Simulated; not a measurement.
How the TO phonon frequency at L of rock-salt MgS moves with the method

No measured value is used here.

| level (code) | value (cm⁻¹) | cell (Å³/atom) |
|---|---|---|
| LDA | 210 | 16.87 |
| PBE | 193 | 17.88 |
| PBEsol | 204 | 17.39 |
| r²SCAN | 201 | 17.61 |

Each level is taken at its own relaxed cell. Cutoffs and k meshes differ between the levels. The program's density-functional and Hartree–Fock values are scalar-relativistic unless marked +SOC, with PAW data made under PBE.

The program is a quantum-chemistry and plane-wave code.
